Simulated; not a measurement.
Input for the program: R-BLYP/def2-TZVPPD on CH6Si (SMILES C[SiH3]) with ghost functions. Files ending in .json are basis or fitting sets from the Basis Set Exchange.

Input:
```yaml
crystal:
  periodic: [false, false, false]
  atoms:
    - {symbol: C, position_ang: [0.83062021, -0.75784230, 4.03037128]}
    - {symbol: Si, position_ang: [-0.38618180, 0.64894022, 4.27898126]}
    - {symbol: H, position_ang: [0.64839607, -1.28089701, 3.09046262]}
    - {symbol: H, position_ang: [0.74497113, -1.48666935, 4.83851138]}
    - {symbol: H, position_ang: [1.85697382, -0.38696624, 4.01737619]}
    - {symbol: H, position_ang: [-0.21719539, 1.68481659, 3.23246118]}
    - {symbol: H, position_ang: [-0.17097757, 1.28528385, 5.60183944]}
    - {symbol: H, position_ang: [-1.78133523, 0.14952510, 4.22215557]}
basis:
  gaussian:
    orbitals: def2-TZVPPD.json
    ghost_atoms:
      - {symbol: Si, position_ang: [0.01589091, -0.30158585, 0.19159902]}
      - {symbol: H, position_ang: [-1.17819869, -0.19754552, 1.05935938]}
      - {symbol: H, position_ang: [-0.36600159, -0.03244797, -1.21292597]}
      - {symbol: H, position_ang: [0.57665934, -1.66818226, 0.29681122]}
      - {symbol: H, position_ang: [1.03143585, 0.68019181, 0.63077815]}
hamiltonian:
  xc: {name: BLYP}
scf: {lower_state_search: off}
```

Program output:

```
WARN dft: RAYON_NUM_THREADS=2 ignored (pool sized by the plan → 2); use --threads N
Functional definition: BLYP
these checks for a lower state are left out or cut short: stability, starts, cluster_reference, orbital_swaps, neighbouring_geometries, increment
integrals: 0.26 GiB planned
1343 factors; their error is unknown
mean field: 1.75 GiB planned
mean field evaluation 1: about -9003.0420 eV, gradient 6.3e1 eV
mean field evaluation 2: about -8988.5952 eV, gradient 8.7e1 eV
mean field evaluation 4: about -9012.2303 eV, gradient 3.0e0 eV
mean field evaluation 8: about -9012.2540 eV, gradient 3.8e-2 eV
mean field evaluation 16: about -9012.2260 eV, gradient 3.5e-5 eV
mean field -9012.22595993 eV, -331.1931953212 hartree, gradient 4.9e-6 eV, S^2 0.000000; 0 other end points of the search recorded, 0 dependent functions left out
reference -9012.22631986 eV, -331.1932085485 hartree; 13, 13 occupied and 290, 290 virtual orbitals, 1343 factors
Total energy: -9012.22631986 eV, -331.1932085485 hartree
Checks for a lower state left out: stability, starts, cluster_reference, orbital_swaps, neighbouring_geometries, increment
```

Self-consistency was reached.

Cost: roughly 2.4 core-seconds.
